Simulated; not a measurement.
Basis-set extrapolation for `FC1CC(=S)O1` (PBE0-D4/def2-TZVP geometry, frozen core, the Gaussian-basis code of the program). Multiplicity 1, RHF reference.

|  | def2-TZVPP | def2-QZVPP |
| --- | --- | --- |
| HF | -687.271299 | -687.294909 |
| MP2 correlation | -1.126530 | -1.214795 |
| CCSD(T) correlation | -1.203778 | not run |

Energies in hartree. Use E(X) = E(∞) + A·exp(−7.88·√X) for Hartree–Fock and E(X) = E(∞) + B·X^(−2.97) for correlation, with X = 3 and 4, and add CCSD(T) minus MP2 of the smaller set to the MP2 limit.

Question: What is the CCSD(T) energy at the basis-set limit?

Answer: HF limit: -687.294909 + (-0.023610) × 0.13774 = -687.29816. MP2 limit: -1.214795 + (-0.088265) × 0.74074 = -1.28018. Higher-order term: -1.203778 − (-1.126530) = -0.07725. Total: -688.65559 hartree, 473.9 kJ/mol below CCSD(T)/def2-TZVPP.

Wall-clock times of runs on this molecule (9 atoms): PBE0-D4/def2-TZVPP single point, 2.5 s; PBE0-D4/def2-TZVP vibrational analysis, 2 min. They ran on 4 threads of AMD EPYC 7B13. The hosts were shared, and the program was a development build.
